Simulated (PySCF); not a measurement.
**Does the structure fit the spectrum?**

A compound C4H5FO gives the data below (simulated from a calculation) and was assigned the structure `CC1=C(F)[C@@H]1O`.

$^{13}$C{$^{1}$H} NMR (computed): δ 173.8 (C, d, J = 425.3 Hz), 114.2 (CH, d, J = 8.3 Hz), 76.9 (CH, d, J = 20.5 Hz), 31.4 (CH2, d, J = 21.9 Hz).

$^{1}$H NMR (600 MHz, computed): δ 5.11 (dq, J = 9.3, 1.3 Hz, 1H), 4.83 (ddt, J = 5.9, 4.7, 1.2 Hz, 1H), 2.33 (m, 1H), 1.98 (ddt, J = 12.7, 11.8, 1.4 Hz, 1H), 1.13 (br s, 1H).

- geometry from PBE0-D3(BJ)/def2-SVP
- shieldings: GIAO CAM-B3LYP/pcSseg-2
- J: B3LYP/pcJ-1 (spin–dipole term only in couplings to heteroatoms)
- program: PySCF 2.14
- single conformer, no solvent model, no relativistic terms

δ = σ(ref) − σ, references computed at the same level: $^{1}$H, $^{13}$C against TMS.

(1) Compare with the shifts computed for the proposed structure, pairing carbons in order of shift.

(2) Which isomer fits?

## Answers

(1) Structure with atom numbers: `[CH3:1][C:2]1=[C:3]([F:4])[C@@H:5]1[OH:6]` (H(Xn): hydrogen on atom n).

```
atom  computed for proposal  given list  difference
  C3                  155.3       173.8       -18.5
  C2                  107.2       114.2        -7.0
  C5                   61.7        76.9       -15.2
  C1                    6.5        31.4       -24.9
```

The rms difference is 17.6 ppm and the largest -24.9 ppm at C1 (allylic methyl carbon). The carbon types in order of shift don't match either: C, C, CH, CH3 for the proposal against C, CH, CH, CH2 in the data. The proposal doesn't fit.

(2) `O[C@H]1CC=C1F`.

- Carbon types of the structure: 1 × C, 2 × CH, 1 × CH2, leaving 1 H on heteroatoms.
- δC 173.8: fully substituted alkene carbon.
- δC 114.2: alkene CH; the olefinic region.
- δC 76.9: allylic sp3 CH bonded to O; pulled downfield by the heteroatom.
- δH 4.83: hydrogen on an allylic sp3 CH bonded to O; its carbon carries O, an electronegative neighbour.

This is the structure that produced the data.

The OH or NH signal is concentration- and solvent-dependent in practice; the value given is the gas-phase one. Common functionals overestimate the size of one-bond C–F couplings by tens of Hz; these are unscaled. Multiplet labels drop couplings under 1 Hz and merge nearly equal ones. Unscaled 3J(H,H) at this level run about 10 % above measured values. Shifts are as computed, not scaled to solution data. Of 1211 compounds with measured shifts, 218 miss one by over three times the rms of a fit or turn the order of signals round; such compounds aren't used in these exercises. Couplings to exchangeable protons are dropped.

Wall time of the runs with 11 atoms in the input: B3LYP/pcJ-1 indirect spin-spin coupling, 19 s; CAM-B3LYP/pcSseg-2 NMR shielding (2 runs), 41 to 42 s each. They ran on one thread (processor not recorded). Each time covers all that its run computed.
